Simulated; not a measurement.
Program: an electronic-structure code.

Input file:

```yaml
crystal:
  periodic: [false, false, false]
  atoms:
    - { symbol: Al, position_ang: [0.451251, -0.09334, -0.070597] }
    - { symbol: "N", position_ang: [0.786106, 0.132042, 1.659209] }
    - { symbol: H, position_ang: [0.094809, 0.30092, 2.382088] }
    - { symbol: H, position_ang: [1.710515, 0.09503, 2.075127] }
    - { symbol: H, position_ang: [1.715533, -0.361421, -1.000075] }
    - { symbol: C, position_ang: [-1.382102, -0.023163, -0.747755] }
    - { symbol: H, position_ang: [-1.702841, -1.015678, -1.111134] }
    - { symbol: H, position_ang: [-2.111164, 0.302398, 0.012288] }
    - { symbol: H, position_ang: [-1.462706, 0.663212, -1.608453] }
basis:
  gaussian: { orbitals: def2-SVP }
hamiltonian:
  xc: pbe0
neb:
  order_check: false
  images: 1
  f_tol: 0.03
  max_iterations: 8
  climbing: false
  final_atoms:
    - { symbol: Al, position: [0.53325956, 0.59389293, -1.08176189] }
    - { symbol: "N", position: [1.00991564, 0.00112818, 1.0220073] }
    - { symbol: H, position: [0.39238355, 0.47115524, 1.68864072] }
    - { symbol: H, position: [0.86065387, -1.00293162, 1.14997071] }
    - { symbol: H, position: [1.97148289, 0.20298521, 1.29584401] }
    - { symbol: C, position: [-1.36801941, 0.01867872, -0.68378426] }
    - { symbol: H, position: [-1.44596192, -1.03626933, -0.35143632] }
    - { symbol: H, position: [-1.82837, 0.63429936, 0.11611485] }
    - { symbol: H, position: [-2.02594319, 0.11706131, -1.56489712] }
  initial_path: idpp
```

Command:

```bash
$ dft run input.yaml --threads 1 --pin off --max-ram 2048MiB --backend cpu --events-out ev --progress --plain --runs-dir out
```

Q: What happens when this is run?

A: The program refused the input.

```
Error: 9 input errors — fix all and re-run
  1. invalid value for `neb.final_atoms`: atom 0 takes position alone, and under basis.gaussian position_ang alone
  2. invalid value for `neb.final_atoms`: atom 1 takes position alone, and under basis.gaussian position_ang alone
  3. invalid value for `neb.final_atoms`: atom 2 takes position alone, and under basis.gaussian position_ang alone
  4. invalid value for `neb.final_atoms`: atom 3 takes position alone, and under basis.gaussian position_ang alone
  5. invalid value for `neb.final_atoms`: atom 4 takes position alone, and under basis.gaussian position_ang alone
  6. invalid value for `neb.final_atoms`: atom 5 takes position alone, and under basis.gaussian position_ang alone
  7. invalid value for `neb.final_atoms`: atom 6 takes position alone, and under basis.gaussian position_ang alone
  8. invalid value for `neb.final_atoms`: atom 7 takes position alone, and under basis.gaussian position_ang alone
  9. invalid value for `neb.final_atoms`: atom 8 takes position alone, and under basis.gaussian position_ang alone
```

The PBE0/def2-SVP path search behind this (9 atoms in its input) lasted 0.03 s of wall time on one thread of Arm Neoverse V1. The host was shared with other jobs. The program was a development build.
